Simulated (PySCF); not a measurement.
Molecule: `CCC[N+](=O)[O-]`, C3H7NO2.

Numbering as in the mapped SMILES `[CH3:1][CH2:2][CH2:3][N+:4](=[O:5])[O-:6]`. Each H is labelled by its parent atom.

Geometry PBE0-D3(BJ)/def2-SVP throughout; GIAO in PySCF, gas phase, one conformer, non-relativistic; equivalent atoms averaged; basis pcSseg-1.

Question: How do the shifts δ (against TMS, NH3, H2O at the same level) depend on the functional? (ppm; last column core-seconds on 1 thread of an Arm Neoverse V1, shared host; the GGAs took longer than the global hybrids here, which isn't the general rule, and the cause wasn't traced)

Answer: 
| functional | kind | C3 | C2 | C1 | N4 | O5/O6 | H(C3) | H(C2) | H(C1) | core-s |
| --- | --- | --- | --- | --- | --- | --- | --- | --- | --- | --- |
| KT2 | GGA | 75.5 | 23.5 | 12.7 | 376.2 | 617.2 | 4.02 | 1.83 | 0.98 | 17 |
| KT3 | GGA | 74.0 | 24.0 | 13.5 | 370.4 | 616.5 | 3.97 | 1.84 | 0.98 | 17 |
| B97-D | GGA | 76.5 | 23.9 | 13.4 | 381.3 | 638.4 | 4.04 | 1.85 | 1.01 | 17 |
| B3LYP | global hybrid | 78.5 | 23.1 | 12.8 | 416.9 | 674.1 | 4.01 | 1.83 | 1.00 | 9.6 |
| PBE0 | global hybrid | 77.0 | 21.8 | 12.2 | 411.5 | 667.1 | 4.00 | 1.82 | 0.98 | 9.4 |
| mPW1PW91 | global hybrid | 77.1 | 21.9 | 12.4 | 413.2 | 669.1 | 4.00 | 1.81 | 0.98 | 9.7 |

Question: Which nucleus moves most, in ppm?

Answer: O5/O6 (oxygen bonded to N): from 616.5 ppm with KT3 to 674.1 ppm with B3LYP. The smallest spread is 0.03 ppm, at H(C1). Proton shifts span only some 12 ppm, so a few tenths of a ppm matter as much there as several ppm in carbon.
